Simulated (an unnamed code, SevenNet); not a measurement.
For chalcopyrite AgAlS₂, the machine-learned potential SevenNet-l3i5 (trained on PBE and PBE+U data) gives:

- lattice parameter a: 5.748 Å
- lattice parameter c: 10.520 Å

What does r²SCAN+rVV10 in the unnamed code (PAW) give for the same quantities?


- lattice constant a: 5.708 Å (falls by 0.7 %)
- lattice parameter c: 10.293 Å (shrinks by 2.2 %)

Changes are worked out from the printed values.

Unless a cell is named, each level is at its own relaxed cell (SevenNet-l3i5 21.72, r²SCAN+rVV10 20.96 Å³/atom).

The unnamed code's density-functional and Hartree–Fock values are scalar-relativistic unless marked +SOC, with PAW data made under PBE.

The unnamed code is a program for electronic structure.
